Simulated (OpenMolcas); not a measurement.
# BH2Cl (SMILES BCl): a chain of runs

Aim: a single-point energy (HF/ANO-RCC-MB), then the energy (CASSCF(2,2)/ANO-RCC-VDZP), then the energy along one coordinate (CASPT2(2,2)/ANO-RCC-VDZP), then an energy scan (SC-NEVPT2(2,2)/ANO-RCC-VDZP), then the energy along one coordinate (MC-PDFT[tPBE](2,2)/ANO-RCC-VDZP) of BH2Cl. 

Program for the calculation: OpenMolcas 26.06.

## Step 1: The system as given

The species is BH2Cl (4 atoms), meant as a singlet with charge 0. SMILES: `BCl`. Geometry: relaxed at PBE0-D4/def2-TZVP.

Bond lengths: B1–Cl2 1.733 Å, B1–H3 1.190 Å, B1–H4 1.190 Å. Angles: Cl2–B1–H3 118.1°, Cl2–B1–H4 118.1°, H3–B1–H4 123.7°.

## Step 2: A single-point energy at HF/ANO-RCC-MB (DKH2) (run 1)

File struct.xyz:

```xyz
4

B     -0.116700     0.021700    -0.075300
Cl     1.365000    -0.395300     0.721200
H     -1.106200    -0.559500     0.240400
H     -0.086600     0.872800    -0.906600
```

File step1.input:

```
>>> EXPORT MOLCAS_PRINT=2

&gateway
  coord
  struct.xyz
  basis
  ANO-RCC-MB
  group
  NoSym

&seward

&scf
  prorbitals
  0

&localisation
  occupied
  freeze
  pipek-mezey

&localisation
  fileorb
  $Project.LocOrb
  virtual
  pipek-mezey
```

Command:

```console
$ export MOLCAS_MEM=1860
$ pymolcas step1.input > step1.log
```

The program printed:

```text
--- Start Module: gateway ---
[...]
--- Stop Module: gateway /rc=_RC_ALL_IS_WELL_ ---
[...]
      Basis functions           16
[...]
       Convergence after   8 Iterations
[...]
::    Total SCF energy                               -486.7025410671
[...]
      Total spin, S                                     0.0000000000
[...]
      Total electronic charge=   24.000000
      Total            charge=   -0.000000
[...]
      Dipole Moment (debye):
      Origin of the operator (angstrom)=    0.9427   -0.2765    0.4942
                   X= -8.9177E-01               Y=  2.5095E-01               Z= -4.7937E-01           Total=  1.0431E+00
      Quadrupole Moment (debye*angstrom):
[...]
--- Start Module: localisation ---
[...]
--- Stop Module: localisation /rc=_RC_ALL_IS_WELL_ ---
--- Start Module: localisation ---
[...]
--- Stop Module: localisation /rc=_RC_ALL_IS_WELL_ ---
[...]
```

Run time: 3.3 s. Hardware: 1 thread of Intel Xeon Platinum 8259CL at 2.50GHz (Skylake/Cascade Lake), shared host; peak memory 0.37 GiB.

## Step 3: The energy at CASSCF(2,2)/ANO-RCC-VDZP (DKH2) (run 2)

struct.xyz is that of step 2.

File step2.input:

```
* BClH2 CASSCF

&GATEWAY
 Coord=struct.xyz
 Basis=ANO-RCC-MB
 Group=NoSym

&SEWARD

&RASSCF
 FileOrb=$CurrDir/step1.LocOrb
 Alter=2
 1 10 12
 1 13 14
 Spin=1
 Nactel=2 0 0
 Inactive=11
 Ras2=2
 OrbListing=Nothing
>>> COPY $Project.RunFile RUNFIL1
>>> COPY $Project.RasOrb INPORB

&GATEWAY
 Coord=struct.xyz
 Basis=ANO-RCC-VDZP
 Group=NoSym

&SEWARD
>>> COPY $Project.RunFile RUNFIL2

&EXPBAS

&RASSCF
 FileOrb=$Project.ExpOrb
 Spin=1
 Nactel=2 0 0
 Inactive=11
 Ras2=2
 OrbListing=Nothing
```

Command:

```console
$ export MOLCAS_MEM=1860
$ pymolcas step2.input > step2.log
```

The program printed:

```text
--- Start Module: gateway ---
[...]
      Basis functions           16
[...]
      Number of active orbitals                  2
[...]
      Spin quantum number                      0.0
[...]
      Active orbitals                            2
[...]
      Number of CSFs                             3
[...]
      Number of root(s) required                 1
[...]
      Convergence after  9 iterations
[...]
      printout of CI-coefficients larger than  0.05 for root  1
      energy=    -486.710181
      conf/sym  11     Coeff  Weight
             1  20   0.99702 0.99405
             3  02  -0.07714 0.00595
      Natural orbitals and occupation numbers for root  1
      sym 1:   1.988098   0.011902
      ************************************************************************************************************************
      *                                                    Final results                                                     *
[...]
::    RASSCF root number  1 Total energy:   -486.71018070
[...]
      Basis functions           42
[...]
      Convergence after 17 iterations
[...]
      Natural orbitals and occupation numbers for root  1
      sym 1:   1.984361   0.015639
      ************************************************************************************************************************
      *                                                    Final results                                                     *
[...]
::    RASSCF root number  1 Total energy:   -486.82317995
[...]
      Total electronic charge=   24.000000
      Total            charge=   -0.000000
[...]
      Dipole Moment (debye):
      Origin of the operator (angstrom)=    0.9427   -0.2765    0.4942
                   X= -7.4618E-01               Y=  2.1010E-01               Z= -4.0123E-01           Total=  8.7287E-01
      Quadrupole Moment (debye*angstrom):
[...]
```

Run time: 7.5 s. Hardware: 1 thread of Intel Xeon Platinum 8259CL at 2.50GHz (Skylake/Cascade Lake), shared host; peak memory 0.38 GiB.

## Step 4: An energy scan at CASPT2(2,2)/ANO-RCC-VDZP (DKH2, ipea shift 0.25 Eh, pt2 variant SS) (run 3)

File step3.input:

```
>>> EXPORT MOLCAS_PRINT=2
>>> COPY $CurrDir/step2.RasOrb $Project.RasOrb
>>> ForEach K in (1, 2, 3, 4, 5, 6, 7, 8, 9)

&GATEWAY
 Coord=$CurrDir/point$K.xyz
 Basis=ANO-RCC-VDZP
 Group=NoSym

&SEWARD

&RASSCF
 FileOrb=$Project.RasOrb
 Spin=1
 Nactel=2 0 0
 Inactive=11
 Ras2=2
 OrbListing=Nothing

&CASPT2
 Imaginary=0.2
 Frozen=6
>>> EndDo
```

Command:

```console
$ export MOLCAS_MEM=1860
$ pymolcas step3.input > step3.log
```

The program printed:

```text
[...]
      Basis functions           42
[...]
      Number of active orbitals                  2
[...]
      Spin quantum number                      0.0
[...]
      Active orbitals                            2
[...]
      Number of CSFs                             3
[...]
      Number of root(s) required                 1
[...]
      Convergence after 14 iterations
[...]
      printout of CI-coefficients larger than  0.05 for root  1
      energy=    -486.797738
      conf/sym  11     Coeff  Weight
             1  20   0.99703 0.99407
             3  02  -0.07700 0.00593
      Natural orbitals and occupation numbers for root  1
      sym 1:   1.988143   0.011857
      ************************************************************************************************************************
      *                                                    Final results                                                     *
[...]
::    RASSCF root number  1 Total energy:   -486.79773794
[...]
::    CASPT2 Root  1     Total energy:   -487.01758949
[...]
      Convergence after 14 iterations
[...]
      Natural orbitals and occupation numbers for root  1
      sym 1:   1.984365   0.015635
      ************************************************************************************************************************
      *                                                    Final results                                                     *
[...]
      Convergence after 11 iterations
[...]
      Convergence after 13 iterations
[...]
      Convergence after 10 iterations
[...]
::    RASSCF root number  1 Total energy:   -486.65832271
[...]
::    CASPT2 Root  1     Total energy:   -486.85146557
[...]
      Convergence after  8 iterations
[...]
::    RASSCF root number  1 Total energy:   -486.65611393
[...]
      Reference weight:           0.92394
[...]
::    CASPT2 Root  1     Total energy:   -486.84797339
[...]
```

It took 41 s on 1 thread of Intel Xeon Platinum 8259CL at 2.50GHz (Skylake/Cascade Lake), shared host; peak memory 0.38 GiB.

The scan, from its lowest point:

```tsv
Cl2–B1 (Å)	energy (kJ/mol)
1.560	59.3
1.733	0.0
1.906	21.0
2.166	106.9
2.513	234.4
2.946	361.0
3.466	453.1
4.160	495.4
5.199	504.6
```

## Step 5: The energy along one coordinate at SC-NEVPT2(2,2)/ANO-RCC-VDZP (DKH2, pt2 variant SC-NEVPT2) (run 4)

File step4.inp:

```
* BClH2 NEVPT2
>>> COPY $CurrDir/step2.RasOrb $Project.RasOrb
>>> ForEach K in (1, 2, 3, 4, 5, 6, 7, 8, 9)
&GATEWAY
Coord=$CurrDir/point$K.xyz
Basis=ANO-RCC-VDZP
Group=NoSym
&SEWARD
&RASSCF
FileOrb=$Project.RasOrb
Spin=1
Nactel=2 0 0
Inactive=11
Ras2=2
OrbListing=Nothing
&CASPT2
SC-NEVPT2
Frozen=6
>>> EndDo
```

Command:

```console
$ export MOLCAS_MEM=1860
$ pymolcas step4.inp > step4.log
```

The program printed:

```text
--- Start Module: gateway ---
[...]
      Basis functions           42
[...]
      Number of active orbitals                  2
[...]
      Spin quantum number                      0.0
[...]
      Active orbitals                            2
[...]
      Number of CSFs                             3
[...]
      Number of root(s) required                 1
[...]
      Convergence after 14 iterations
[...]
      printout of CI-coefficients larger than  0.05 for root  1
      energy=    -486.797738
      conf/sym  11     Coeff  Weight
             1  20   0.99703 0.99407
             3  02  -0.07700 0.00593
      Natural orbitals and occupation numbers for root  1
      sym 1:   1.988143   0.011857
      ************************************************************************************************************************
      *                                                    Final results                                                     *
[...]
::    RASSCF root number  1 Total energy:   -486.79773794
[...]
::    SC-NEVPT2 Root  1     Total energy:   -487.01938902
[...]
      Convergence after 14 iterations
[...]
      Natural orbitals and occupation numbers for root  1
      sym 1:   1.984365   0.015635
      ************************************************************************************************************************
      *                                                    Final results                                                     *
[...]
      Convergence after 11 iterations
[...]
      Convergence after 13 iterations
[...]
      Convergence after 10 iterations
[...]
::    RASSCF root number  1 Total energy:   -486.65832271
[...]
::    SC-NEVPT2 Root  1     Total energy:   -486.84884520
[...]
      Convergence after  8 iterations
[...]
::    RASSCF root number  1 Total energy:   -486.65611393
[...]
::    SC-NEVPT2 Root  1     Total energy:   -486.84552879
[...]
```

Wall time 40 s (1 thread of Intel Xeon Platinum 8259CL at 2.50GHz (Skylake/Cascade Lake), shared host); peak memory 0.38 GiB.

The scan, from its lowest point:

```tsv
Cl2–B1 (Å)	energy (kJ/mol)
1.560	60.7
1.733	0.0
1.906	22.9
2.166	109.1
2.513	237.6
2.946	368.2
3.466	465.5
4.160	508.5
5.199	517.2
```

## Step 6: An energy scan at MC-PDFT[tPBE](2,2)/ANO-RCC-VDZP (DKH2) (run 5)

File step5.inp:

```
>>> COPY $CurrDir/step2.RasOrb $Project.RasOrb
>>> ForEach K in (1, 2, 3, 4, 5, 6, 7, 8, 9)
&GATEWAY
Coord = $CurrDir/point$K.xyz
Basis = ANO-RCC-VDZP
Group = NoSym
&SEWARD
&RASSCF
FileOrb = $Project.RasOrb
Spin = 1
Nactel = 2 0 0
Inactive = 11
Ras2 = 2
OrbListing = Nothing
&MCPDFT
KSDFT = T:PBE
>>> EndDo
```

Command:

```console
$ export MOLCAS_MEM=1860
$ pymolcas step5.inp > step5.log
```

The program printed:

```text
--- Start Module: gateway ---
[...]
      Basis functions           42
[...]
      Number of active orbitals                  2
[...]
      Spin quantum number                      0.0
[...]
      Active orbitals                            2
[...]
      Number of CSFs                             3
[...]
      Number of root(s) required                 1
[...]
      Convergence after 14 iterations
[...]
      printout of CI-coefficients larger than  0.05 for root  1
      energy=    -486.797738
      conf/sym  11     Coeff  Weight
             1  20   0.99703 0.99407
             3  02  -0.07700 0.00593
      Natural orbitals and occupation numbers for root  1
      sym 1:   1.988143   0.011857
      ************************************************************************************************************************
      *                                                    Final results                                                     *
[...]
::    RASSCF root number  1 Total energy:   -486.79773794
[...]
::    MCPDFT root number  1 Total energy:   -487.44649184
[...]
      Convergence after 14 iterations
[...]
      Natural orbitals and occupation numbers for root  1
      sym 1:   1.984365   0.015635
      ************************************************************************************************************************
      *                                                    Final results                                                     *
[...]
      Convergence after 11 iterations
[...]
      Convergence after 13 iterations
[...]
      Convergence after 10 iterations
[...]
::    RASSCF root number  1 Total energy:   -486.65832271
[...]
::    MCPDFT root number  1 Total energy:   -487.26368821
[...]
      Convergence after  8 iterations
[...]
::    RASSCF root number  1 Total energy:   -486.65611393
[...]
::    MCPDFT root number  1 Total energy:   -487.25912130
[...]
```

Run time: 44 s. Hardware: 1 thread of Intel Xeon Platinum 8259CL at 2.50GHz (Skylake/Cascade Lake), shared host; peak memory 0.38 GiB.

The scan, from its lowest point:

```tsv
Cl2–B1 (Å)	energy (kJ/mol)
1.560	53.8
1.733	0.0
1.906	22.6
2.166	108.3
2.513	233.8
2.946	361.1
3.466	472.2
4.160	533.8
5.199	545.7
```

## Step 7: Results

| quantity | value |
| --- | --- |
| run 1, HF/ANO-RCC-MB: total energy | -486.70254 Eh |
| run 1, HF/ANO-RCC-MB: dipole moment | 1.04 D |
| run 1, HF/ANO-RCC-MB: HOMO energy | -12.98 eV |
| run 1, HF/ANO-RCC-MB: LUMO energy | 1.12 eV |
| run 1, HF/ANO-RCC-MB: HOMO–LUMO gap | 14.10 eV |
| run 2, CASSCF(2,2)/ANO-RCC-VDZP: total energy | -486.82318 Eh |
| run 2, CASSCF(2,2)/ANO-RCC-VDZP: dipole moment (CASSCF density) | 0.87 D |
| run 3, CASPT2(2,2)/ANO-RCC-VDZP: lowest energy of the scan | -487.04017 Eh |
| run 4, SC-NEVPT2(2,2)/ANO-RCC-VDZP: lowest energy of the scan | -487.04252 Eh |
| run 5, MC-PDFT[tPBE](2,2)/ANO-RCC-VDZP: lowest energy of the scan | -487.46698 Eh |
